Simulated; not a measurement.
Input for the program: R-CCSD(T)/aug-cc-pV(D+d)Z on C3H4 (SMILES C=C=C) with ghost functions, monomers drawn apart or pushed together. Files ending in .json are basis or fitting sets from the Basis Set Exchange.

Input:
```yaml
crystal:
  periodic: [false, false, false]
  atoms:
    - {symbol: C, position_ang: [-1.22466335, -0.29423074, 2.82328559]}
    - {symbol: C, position_ang: [0.03218848, -0.02962041, 3.02008803]}
    - {symbol: C, position_ang: [1.29333423, 0.23848142, 3.19883491]}
    - {symbol: H, position_ang: [-1.88090724, -0.55304280, 3.64611073]}
    - {symbol: H, position_ang: [-1.64973207, -0.25912711, 1.82633446]}
    - {symbol: H, position_ang: [1.63134374, 1.24893970, 3.39895220]}
    - {symbol: H, position_ang: [2.04569496, -0.54133838, 3.16488188]}
basis:
  gaussian:
    orbitals: aug-cc-pV_D+d_Z.json
    ghost_atoms:
      - {symbol: S, position_ang: [0.17902421, 0.15321057, -0.49990647]}
      - {symbol: H, position_ang: [0.31789063, -1.17979088, -0.42046149]}
      - {symbol: H, position_ang: [0.66804189, 0.33445388, 0.73996336]}
magnetization: {spin_polarized: false}
correlation: {method: ccsd_t, electrons: outside_noble_gas}
scf: {lower_state_search: off}
```

The head of its log:

```
WARN dft: RAYON_NUM_THREADS=1 ignored (pool sized by the plan → 1); use --threads N
Functional definition: HF
these checks for a lower state are left out or cut short: stability, starts, cluster_reference, orbital_swaps, neighbouring_geometries, increment
integrals: 0.43 GiB planned
1405 factors; integrals over basis functions are off by at most 1.7e-3 eV
mean field: 0.36 GiB planned
mean field evaluation 1: about -3150.8708 eV, gradient 2.7e1 eV
mean field evaluation 2: about -3150.8710 eV, gradient 2.7e1 eV
mean field evaluation 4: about -3153.1467 eV, gradient 2.7e0 eV
mean field evaluation 8: about -3153.1781 eV, gradient 7.3e-2 eV
mean field -3153.17816432 eV, -115.8771602380 hartree, gradient 2.6e-6 eV, S^2 0.000000; 0 other end points of the search recorded, 0 dependent functions left out
3 core orbitals not correlated
reference -3153.17816432 eV, -115.8771602380 hartree; 8, 8 occupied and 144, 144 virtual orbitals, 1405 factors
```

Question: Predict the final total energy.

Answer: -116.3335 hartree (reference determinant -115.8772, T1 diagnostic 0.011).
